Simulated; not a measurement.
C$_{4}$H$_{9}$NO (`CC(C)C(N)=O`): the same geometry under several functionals.

```yaml
crystal:
  periodic: [false, false, false]
  atoms:
    - {symbol: C, position_ang: [-1.094964, -1.203681, -0.004365]}
    - {symbol: C, position_ang: [0.108552, -0.296106, -0.224669]}
    - {symbol: C, position_ang: [0.014173, 0.438219, -1.556333]}
    - {symbol: C, position_ang: [0.174419, 0.724310, 0.900809]}
    - {symbol: N, position_ang: [1.299349, 0.695079, 1.657195]}
    - {symbol: O, position_ang: [-0.723035, 1.514461, 1.107651]}
    - {symbol: H, position_ang: [-1.014946, -1.758309, 0.933522]}
    - {symbol: H, position_ang: [-1.183697, -1.924219, -0.820650]}
    - {symbol: H, position_ang: [-2.006945, -0.605154, 0.033108]}
    - {symbol: H, position_ang: [1.020906, -0.903845, -0.215857]}
    - {symbol: H, position_ang: [-0.068609, -0.274703, -2.379891]}
    - {symbol: H, position_ang: [0.891427, 1.064742, -1.734046]}
    - {symbol: H, position_ang: [-0.867846, 1.081198, -1.562085]}
    - {symbol: H, position_ang: [1.388736, 1.353879, 2.411469]}
    - {symbol: H, position_ang: [2.040681, 0.043329, 1.483444]}
basis:
  gaussian: {orbitals: def2-TZVPP}
hamiltonian: {xc: {name: wB97M-V}}
output: {forces: true, orbitals: {seedname: orbitals}}
```

```sh
$ dft run in.yaml --threads 2 --pin off --events-out ev --progress --plain --max-ram 22528MiB --backend cuda --devices 0, --max-vram 18GiB
```

Output, abridged:

```
Functional definition: wB97M-V
1557 factors; their error is unknown
402 factors; integrals over basis functions are off by at most 7.8e-6 eV
mean field evaluation 1: about -7824.1219 eV, gradient 6.5e1 eV
mean field evaluation 2: about -7826.1489 eV, gradient 6.1e1 eV
mean field evaluation 4: about -7832.4038 eV, gradient 3.1e0 eV
mean field evaluation 8: about -7832.4342 eV, gradient 6.4e-2 eV
mean field evaluation 16: about -7832.4142 eV, gradient 1.5e-4 eV
mean field -7832.41420855 eV, -287.8359131633 hartree, gradient 7.2e-5 eV, S^2 0.000000; 0 other end points of the search recorded, 0 dependent functions left out
reference -7832.41425829 eV, -287.8359149912 hartree; 24, 24 occupied and 288, 288 virtual orbitals, 1557 factors
Total energy: -7832.41425829 eV, -287.8359149912 hartree
Atom 0 at    -1.094964    -1.203681    -0.004365 Å, force    -0.154761    -0.104138     0.018696 eV/Å
Atom 1 at     0.108552    -0.296106    -0.224669 Å, force     0.144296    -0.087942     0.007795 eV/Å
Atom 2 at     0.014173     0.438219    -1.556333 Å, force    -0.024295     0.088161    -0.162608 eV/Å
Atom 3 at     0.174419     0.724310     0.900809 Å, force    -0.034510    -0.063598    -0.089897 eV/Å
Atom 4 at     1.299349     0.695079     1.657195 Å, force     0.212022     0.013111     0.160356 eV/Å
Atom 5 at    -0.723035     1.514461     1.107651 Å, force    -0.101819     0.081680     0.014162 eV/Å
Atom 6 at    -1.014946    -1.758309     0.933522 Å, force    -0.004617     0.039286    -0.061573 eV/Å
Atom 7 at    -1.183697    -1.924219    -0.820650 Å, force     0.006332     0.051923     0.057351 eV/Å
Atom 8 at    -2.006945    -0.605154     0.033108 Å, force     0.062812    -0.036504    -0.006163 eV/Å
Atom 9 at     1.020906    -0.903845    -0.215857 Å, force    -0.063728     0.052940     0.010817 eV/Å
Atom 10 at    -0.068609    -0.274703    -2.379891 Å, force     0.005243     0.050008     0.059062 eV/Å
Atom 11 at     0.891427     1.064742    -1.734046 Å, force    -0.058796    -0.040972     0.014481 eV/Å
Atom 12 at    -0.867846     1.081198    -1.562085 Å, force     0.055771    -0.046739     0.003988 eV/Å
Atom 13 at     1.388736     1.353879     2.411469 Å, force    -0.008076    -0.023765    -0.030128 eV/Å
Atom 14 at     2.040681     0.043329     1.483444 Å, force    -0.035875     0.026550     0.003661 eV/Å
Dipole moment:     0.635432    -0.428127    -0.010952 e Å
```

It took 3.8 s on 2 threads of an AMD EPYC 7R13 on a shared host and a share of an NVIDIA H100 80 GB, with 0.95 GiB of host memory at the peak.

The same input with `hamiltonian: {xc: {name: CAM-B3LYP}, dispersion: d4}` and no forces (abridged; 2.4 s):

```
Functional definition: CAM-B3LYP
mean field evaluation 16: about -7832.0935 eV, gradient 5.1e-5 eV
mean field -7832.09350553 eV, -287.8241275447 hartree, gradient 5.1e-5 eV, S^2 0.000000
Total energy: -7832.34319674 eV, -287.8333035271 hartree
```

With the line `hamiltonian: {xc: {name: PBE-QIDH}}` and no forces (abridged; 3.4 s):

```
Functional definition: PBE-QIDH
mean field evaluation 16: about -7814.1355 eV, gradient 4.3e-4 eV
mean field -7814.13548470 eV, -287.1641824513 hartree, gradient 2.3e-6 eV, S^2 0.000000
6 core orbitals not correlated: weight in the atoms' cores, before any rotation towards them, 1.000 or more for the frozen orbitals, at most 0.000 for the correlated occupied ones
second order -34.40357150 eV of doubles, -0.00000000 eV of singles
Total energy: -7825.60335508 eV, -287.5856189147 hartree
```

Changing it to `hamiltonian: {xc: {name: B2PLYP}}` and no forces (abridged; 3 s):

```
Functional definition: B2PLYP
mean field evaluation 16: about -7819.3112 eV, gradient 4.0e-4 eV
mean field -7819.31120576 eV, -287.3543866923 hartree, gradient 5.1e-6 eV, S^2 0.000000
6 core orbitals not correlated: weight in the atoms' cores, before any rotation towards them, 1.000 or more for the frozen orbitals, at most 0.000 for the correlated occupied ones
second order -37.02534972 eV of doubles, -0.00000000 eV of singles
Total energy: -7829.30823576 eV, -287.7217707686 hartree
```

With the line `hamiltonian: {xc: {name: B97M-V}}` and no forces (abridged; 2.7 s):

```
Functional definition: B97M-V
mean field evaluation 16: about -7835.1305 eV, gradient 4.0e-3 eV
mean field -7835.13045479 eV, -287.9357333713 hartree, gradient 3.1e-5 eV, S^2 0.000000
Total energy: -7835.13051651 eV, -287.9357356394 hartree
```

With the line `hamiltonian: {xc: {name: LC-wPBE}}` and no forces (abridged; 2.5 s):

```
Functional definition: LC-wPBE
mean field evaluation 16: about -7831.0850 eV, gradient 7.5e-5 eV
mean field -7831.08504561 eV, -287.7870673261 hartree, gradient 2.5e-5 eV, S^2 0.000000
Total energy: -7831.08504562 eV, -287.7870673264 hartree
```
